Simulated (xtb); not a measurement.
xtb input:

```bash
xtb mol.xyz --gfn 2 --sp --chrg 0 --uhf 2
```
mol.xyz:
```
2

Li    -0.00000000    -0.00000000    -1.36098014
Li     0.00000000     0.00000000     1.36098014
```

**Question.** What final total energy does it print?

**Answer.** -0.39687 Eh (GFN2-xTB).
